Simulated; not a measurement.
# Telling isomers of CH4BO− apart by their spectra

These gas-phase data were calculated for one isomer of CH4BO− at PBE0-D3(BJ)/def2-SVPD (harmonic, unscaled wavenumbers; equilibrium rotational constants with average atomic masses):

| Property | Result |
| --- | --- |
| rotational constants | 53.17, 9.251, 7.88 GHz |
| all wavenumbers above 1500 cm⁻¹ | 3903, 3137, 3043, 2399 |

Candidates:

(1) `[BH3-]C=O`, a singlet
(2) `C=[BH-]O`, a singlet

Problem. Which structure fits?

Solution. Candidate (2). The band at 3903 cm⁻¹ lies where the O–H stretch is expected; (1) has no mode between 3300 and 4000 cm⁻¹.

The same quantities for all candidates:

```
     rotational constants (GHz)   wavenumbers above 1500 cm⁻¹  E above the lowest, PBE0-D3(BJ)/def2-SVPD (kcal/mol)
(1)         54.34, 9.145, 8.345  2611, 2383, 2310, 2293, 1728                                                  13.6
(2)          53.17, 9.251, 7.88        3903, 3137, 3043, 2399                                                   0.0
```

Each candidate is one conformer. Programs: an electronic-structure code.

Cost: 4 timed runs behind this (inputs of 7 atoms) needed 11 to 61 s of wall time each, on one thread of Intel Xeon Platinum 8259CL (Skylake/Cascade Lake). Launch command: `dft run input.yaml --threads 1 --pin off --max-ram 2610MiB --events-out events.jsonl --progress --plain --runs-dir runs`. The hosts were shared, and the program was a development build.
